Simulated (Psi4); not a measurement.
# SiPH5 (SMILES [SiH3]P) at AQCC/6-31G(d,p) (DKH3, density fitting, Cartesian functions), part 2 of 2

Psi4 1.11. Earlier steps stand in the parts before.

## 3. The distorted shape

The input, calc.py:

```python
import psi4

psi4.set_memory(1600000000)
psi4.set_num_threads(1)
psi4.set_output_file('run.log', False)

geom = psi4.geometry("""
0 1
Si    -0.68634097    -2.36230883    -1.25009352
P      2.53023746    -1.69631266     1.40232607
H     -2.92504282    -2.81846982     0.30375269
H     -0.04022471    -4.59743910    -2.74053941
H     -1.15816779    -0.22604904    -2.94657625
H      1.25606316     2.38150845     2.62127690
H      4.17137011    -0.75539912    -0.40164428
units bohr
""")

psi4.set_options(dict(basis='6-31G**', scf_type='df', freeze_core=True, relativistic='dkh', dkh_order=3))

E, wfn = psi4.energy("aqcc", return_wfn=True)
print(f'aqcc energy: {E:.10f} Eh')
```

Command:

```sh
$ python calc.py
```

run.log:

```text
h
    h
    h

    -----------------------------------------------------------------------

    Memory:     1.5 GiB
    Threads:    1
                ecpint, einsums, f̶o̶r̶t̶e̶, gauxc, gcp, g̶d̶m̶a̶, geometric, g̶p̶u̶_̶d̶f̶c̶c̶,
                i̶n̶t̶e̶g̶r̶a̶t̶o̶r̶x̶x̶, i̶p̶i̶, libefp, m̶d̶i̶, m̶p̶2̶d̶, m̶r̶c̶c̶, ooo,
                o̶p̶e̶n̶f̶e̶r̶m̶i̶o̶n̶p̶s̶i̶4̶, pcmsolver, p̶s̶i̶4̶f̶o̶c̶k̶c̶i̶, p̶s̶i̶x̶a̶s̶,
                p̶y̶e̶i̶n̶s̶u̶m̶s̶, r̶e̶s̶p̶, s̶i̶m̶i̶n̶t̶, s̶n̶s̶m̶p̶2̶,
                v̶2̶r̶d̶m̶_̶c̶a̶s̶s̶c̶f̶

Relativistic analytic gradients are not implemented yet, re-routing to finite differences.

   => Loading Basis Set <=

    Name: 6-31G**
    Role: ORBITAL
    Keyword: BASIS

         ---------------------------------------------------------
                                   SCF
                              RHF Reference
                        1 Threads,   1525 MiB Core
         ---------------------------------------------------------

  ==> Geometry <==

    Molecular point group: c1
    Full point group: C1

    Geometry (in Bohr), charge = 0, multiplicity = 1:

       Center              X                  Y                   Z               Mass
    ------------   -----------------  -----------------  -----------------  -----------------
         SI          -1.631545531075    -0.413651054091    -1.332498084406    27.976926534650
         P            1.585032898925     0.252345115909     1.319921505594    30.973761998420
         H           -3.870247381075    -0.869812044091     0.221348125594     1.007825032230
         H           -0.985429271075    -2.648781324091    -2.822943974406     1.007825032230
         H           -2.103372351075     1.722608735909    -3.028980814406     1.007825032230
         H            0.310858598925     4.330166225909     2.538872335594     1.007825032230
         H            3.226165548925     1.193258655909    -0.484048844406     1.007825032230

  Running in c1 symmetry.

  Rotational constants: A =      1.30218  B =      0.18835  C =      0.18122 [cm^-1]
  Rotational constants: A =  39038.34272  B =   5646.52275  C =   5432.80325 [MHz]
  Nuclear repulsion =   88.481063618478643

  Charge       = 0
  Multiplicity = 1
  Electrons    = 34
  Nalpha       = 17
  Nbeta        = 17

  ==> Algorithm <==

  SCF Algorithm Type is DF.
  DIIS enabled.
  MOM disabled.
  Fractional occupation disabled.
  Guess Type is SAD.
  Energy threshold   = 1.00e-08
  Density threshold  = 1.00e-08
  Integral threshold = 1.00e-12

  ==> Primary Basis <==

  Basis Set: 6-31G**
    Blend: 6-31G**
    Number of shells: 31
    Number of basis functions: 63
    Number of Cartesian functions: 63
    Spherical Harmonics?: false
    Max angular momentum: 2

   => Loading Basis Set <=

    Name: (6-31G** AUX)
    Role: JKFIT
    Keyword: DF_BASIS_SCF

   => Loading Basis Set <=

    Name: (6-31G** AUX)
    Role: DECON
    Keyword: BASIS_RELATIVISTIC

  ==> Integral Setup <==

  DFHelper Memory: AOs need 0.013 GiB; user supplied 1.118 GiB.
  SCF_SUBTYPE=INCORE selected. In-core MEM_DF algorithm will be used.
  Using in-core AOs.

  ==> MemDFJK: Density-Fitted J/K Matrices <==

    J tasked:                   Yes
    K tasked:                   Yes
    wK tasked:                   No
    Memory [MiB]:              1144
    Algorithm:                 Core
    Schwarz Cutoff:           1E-12
    Mask sparsity (%):       1.6125
    Fitting Condition:        1E-10

   => Auxiliary Basis Set <=

  Basis Set: (6-31G** AUX)
    Blend: CC-PVDZ-JKFIT
    Number of shells: 117
    Number of basis functions: 385
    Number of Cartesian functions: 385
    Spherical Harmonics?: false
    Max angular momentum: 3

    Computing 3-order Douglas-Kroll-Hess integrals.
    Adding Douglas-Kroll-Hess corrections to the potential integrals.
  Minimum eigenvalue in the overlap matrix is 8.1193766925E-03.
  Reciprocal condition number of the overlap matrix is 1.4789457276E-03.
    Using symmetric orthogonalization.

  ==> Pre-Iterations <==

  SCF Guess: Superposition of Atomic Densities via on-the-fly atomic UHF (no occupation information).

   -------------------------
    Irrep   Nso     Nmo
   -------------------------
     A         63      63
   -------------------------
    Total      63      63
   -------------------------

  ==> Iterations <==

                           Total Energy        Delta E     RMS |[F,P]|

   @DF-RHF iter SAD:  -632.93749882539714   -6.32937e+02   0.00000e+00
   @DF-RHF iter   1:  -633.60490840344778   -6.67410e-01   3.27793e-03 ADIIS/DIIS
   @DF-RHF iter   2:  -633.66257143412042   -5.76630e-02   1.74506e-03 ADIIS/DIIS
   @DF-RHF iter   3:  -633.67261720611634   -1.00458e-02   4.36374e-04 ADIIS/DIIS
   @DF-RHF iter   4:  -633.67415511273839   -1.53791e-03   7.30554e-05 DIIS
   @DF-RHF iter   5:  -633.67419730820779   -4.21955e-05   1.64553e-05 DIIS
   @DF-RHF iter   6:  -633.67419967145543   -2.36325e-06   4.65517e-06 DIIS
   @DF-RHF iter   7:  -633.67419990438941   -2.32934e-07   1.47650e-06 DIIS
   @DF-RHF iter   8:  -633.67419993445151   -3.00621e-08   5.85302e-07 DIIS
   @DF-RHF iter   9:  -633.67419994032252   -5.87102e-09   1.76800e-07 DIIS
   @DF-RHF iter  10:  -633.67419994087743   -5.54905e-10   4.13381e-08 DIIS
   @DF-RHF iter  11:  -633.67419994089937   -2.19416e-11   8.08773e-09 DIIS
  Energy and wave function converged.

  ==> Post-Iterations <==

    Orbital Energies [Eh]
    ---------------------

    Doubly Occupied:

       1A    -80.207378     2A    -68.956648     3A     -7.560779
       4A     -6.167762     5A     -5.421206     6A     -5.420706
       7A     -5.419515     8A     -4.249718     9A     -4.249414
      10A     -4.249300    11A     -0.851872    12A     -0.709293
      13A     -0.521905    14A     -0.507273    15A     -0.478226
      16A     -0.397349    17A     -0.352840

    Virtual:

      18A      0.017310    19A      0.129448    20A      0.164457
      21A      0.176400    22A      0.191176    23A      0.264995
      24A      0.312876    25A      0.377987    26A      0.379894
      27A      0.423221    28A      0.449547    29A      0.476414
      30A      0.542387    31A      0.638664    32A      0.719892
      33A      0.729063    34A      0.841041    35A      0.863222
      36A      0.865346    37A      0.887135    38A      0.935376
      39A      0.998992    40A      1.020939    41A      1.109774
      42A      1.159227    43A      1.367869    44A      1.436536
      45A      1.443248    46A      1.472817    47A      2.262161
      48A      2.324669    49A      2.326371    50A      2.356758
      51A      2.364014    52A      2.366574    53A      2.406654
      54A      2.473645    55A      2.484244    56A      2.530547
      57A      2.537551    58A      2.824075    59A      3.047547
      60A      3.115362    61A      3.119100    62A      3.336622
      63A      3.830040

    Final Occupation by Irrep:
              A
    DOCC [    17 ]
    NA   [    17 ]
    NB   [    17 ]

  @DF-RHF Final Energy:  -633.67419994089937

   => Energetics <=

    Nuclear Repulsion Energy =             88.4810636184786432
    One-Electron Energy =               -1052.8681584694684261
    Two-Electron Energy =                 330.7128949100903696
    Total Energy =                       -633.6741999408993706

Computation Completed

Properties will be evaluated at   0.000000,   0.000000,   0.000000 [a0]

Properties computed using the SCF density matrix

 Multipole Moments:

 ------------------------------------------------------------------------------------
     Multipole            Electronic (a.u.)      Nuclear  (a.u.)        Total (a.u.)
 ------------------------------------------------------------------------------------

 L = 1.  Multiply by 2.5417464519 to convert [e a0] to [Debye]
 Dipole X            :          2.4291485           -2.4881688           -0.0590203
 Dipole Y            :         -2.0555818            1.7215022           -0.3340795
 Dipole Z            :          1.8446187           -2.4319038           -0.5872851
 Magnitude           :                                                    0.6782303

 ------------------------------------------------------------------------------------

	total time  =          0 seconds =       0.00 minutes
   => Loading Basis Set <=

    Name: (6-31G** AUX)
    Role: DECON
    Keyword: BASIS_RELATIVISTIC

 MINTS: Wrapper to libmints.

   Calculation information:
      Number of threads:                 1
      Number of atoms:                   7
      Number of AO shells:              31
      Number of SO shells:              31
      Number of primitives:             79
      Number of atomic orbitals:        63
      Number of basis functions:        63

      Number of irreps:                  1
      Integral cutoff                 1.00e-12
      Number of functions per irrep: [  63 ]

 OEINTS: Overlap, kinetic, potential, dipole, and quadrupole integrals
         stored in file 35.

      Computing two-electron integrals...done
      Computed 1820003 non-zero two-electron integrals.
        Stored in file 33.

        ==> Transform all two-electron integrals <==

	Presorting SO-basis two-electron integrals.
	Sorting File: SO Ints (nn|nn) nbuckets = 1
	Constructing frozen core operators
	Starting first half-transformation.
	Sorting half-transformed integrals.
	First half integral transformation complete.
	Starting second half-transformation.
	Two-electron integral transformation complete.

	total time  =          0 seconds =       0.00 minutes

        **********************************************************
        *                                                        *
        *                   CCSD Integral Sort                   *
        *                                                        *
        **********************************************************

        CC integral sort will use                     53.49 mb

        Number of (ab|cd) temporary files:                2
        Number of (ab|ci) temporary files:                3
        Starting temporary file number:                 270

        Initial sort........done.

        Sort (IJ|KL)........done.
        Sort (IJ|KA) 1/2....done.
        Sort (IJ|KA) 2/2....done.
        Sort (IA|JB)........done.
        Sort (IJ|AB)........done.
        Sort (IA|BC) 1/3....done.
        Sort (IA|BC) 2/3....done.
        Sort (IA|BC) 3/3....done.
        Sort (AB|CD) 1/2....done.
        Sort (AB|CD) 2/2....done.

	total time  =          0 seconds =       0.00 minutes

        *******************************************************
        *                                                     *
        *                        AQCC                         *
        *         Averaged Quadratic Coupled Cluster          *
        *                                                     *
        *                                                     *
        *******************************************************

  ==> Input parameters <==

        Freeze core orbitals?                 yes
        Use frozen natural orbitals?           no
        r_convergence:                  1.000e-07
        e_convergence:                  1.000e-06
        Number of DIIS vectors:                 8
        Number of frozen core orbitals:        10
        Number of active occupied orbitals:     7
        Number of active virtual orbitals:     46
        Number of frozen virtual orbitals:      0

  ==> Memory <==

        available memory =                           1525.88 mb
        minimum memory requirements for QCISD =         2.42 mb
        (T) algorithm:                                  1.72 mb (low-memory)
        memory requirements for QCISD(T) =              1.72 mb

  ==> Define tiling <==

        v(ab,cd) diagrams will be evaluated in   1 blocks.
        v(ab,ci) diagrams will be evaluated in   1 blocks over ov2.
        v(ab,ci) diagrams will be evaluated in   1 blocks over ov.

  Allocate cpu memory (    11.33 mb).....done.
  Initialize cpu memory..................done.

  Begin AQCC iterations

   Iter  DIIS          Energy       d(Energy)          |d(T)|     time
      0   0 1   -0.2255185719   -0.2255185719    0.3149355767        0
      1   1 1   -0.2577430643   -0.0322244924    0.0855751110        0
      2   2 1   -0.2741680286   -0.0164249643    0.0462396155        0
      3   3 1   -0.2794293234   -0.0052612948    0.0184048684        0
      4   4 1   -0.2802753961   -0.0008460727    0.0075731912        0
      5   5 1   -0.2804485278   -0.0001731317    0.0032343484        0
      6   6 1   -0.2804821803   -0.0000336526    0.0018401327        0
      7   7 1   -0.2804937247   -0.0000115444    0.0011038512        0
      8   8 1   -0.2804987418   -0.0000050171    0.0004903162        0
      9   8 2   -0.2804997448   -0.0000010031    0.0001733223        0
     10   8 3   -0.2804998447   -0.0000000999    0.0000719679        0
     11   8 4   -0.2804998607   -0.0000000160    0.0000343018        0
     12   8 5   -0.2804998645   -0.0000000038    0.0000149024        0
     13   8 6   -0.2804998653   -0.0000000008    0.0000057201        1
     14   8 7   -0.2804998654   -0.0000000001    0.0000024368        0
     15   8 8   -0.2804998654   -0.0000000000    0.0000010935        0
     16   8 1   -0.2804998655   -0.0000000000    0.0000004534        0
     17   8 2   -0.2804998655   -0.0000000000    0.0000002349        0
     18   8 3   -0.2804998655   -0.0000000000    0.0000001551        0
     19   8 4   -0.2804998655   -0.0000000000    0.0000000907        0

  AQCC iterations converged!

  AQCC variational energy:      -0.280499865454
  AQCC transition energy:       -0.280499864311

        OS SCS-MP2 correlation energy:          -0.230085856359
        SS SCS-MP2 correlation energy:          -0.011260119414
        SCS-MP2 correlation energy:             -0.241345975773
      * SCS-MP2 total energy:                 -633.915545916673

        OS MP2 correlation energy:              -0.191738213632
        SS MP2 correlation energy:              -0.033780358243
        MP2 correlation energy:                 -0.225518571875
      * MP2 total energy:                     -633.899718512775

        OS AQCC correlation energy:             -0.246451267809
        SS AQCC correlation energy:             -0.034048596502
        AQCC correlation energy:                -0.280499865454
      * AQCC total energy:                    -633.954699806353

  Total time for AQCC iterations:       0.20 s (user)
                                        0.21 s (system)
                                           1 s (total)

  Time per iteration:                   0.01 s (user)
                                        0.01 s (system)
                                        0.05 s (total)

	total time  =          1 seconds =       0.02 minutes
```

Standard output:

```text
aqcc energy: -633.9546998064 Eh
```

Run time: 2.7 s. Hardware: 1 thread of Intel Xeon 6975P-C (Granite Rapids), shared host; peak memory 0.29 GiB.

## 4. Outcome

This closing draws on all 2 parts.

Level: AQCC/6-31G** (DKH3, density fitting, Cartesian functions), 10 core orbitals frozen.

| quantity | value |
| --- | --- |
| first shape: total energy | -634.04691 Eh |
| first shape: HOMO energy (Hartree–Fock orbitals) | -9.94 eV |
| first shape: LUMO energy (Hartree–Fock orbitals) | 3.62 eV |
| first shape: HOMO–LUMO gap (Hartree–Fock orbitals) | 13.56 eV |
| first shape: correlation energy (10 core orbitals frozen) | -256.5 mEh |
| distorted shape: total energy | -633.95470 Eh |
| distorted shape: HOMO energy (Hartree–Fock orbitals) | -9.60 eV |
| distorted shape: LUMO energy (Hartree–Fock orbitals) | 0.47 eV |
| distorted shape: HOMO–LUMO gap (Hartree–Fock orbitals) | 10.07 eV |
| distorted shape: correlation energy (10 core orbitals frozen) | -280.5 mEh |
| energy change with the P2–H6 bond stretched from 1.383 to 2.351 Å | 2.509 eV |

One bond (distorted shape) is far stretched, which a spin-restricted single reference describes badly; a broken-symmetry solution may lie lower. With the P2–H6 bond stretched from 1.383 to 2.351 Å the energy rises by 2.51 eV (242 kJ/mol). The first shape isn't relaxed at this level, so the change isn't measured from a minimum. A restricted reference can't describe the breaking bond well at this length.
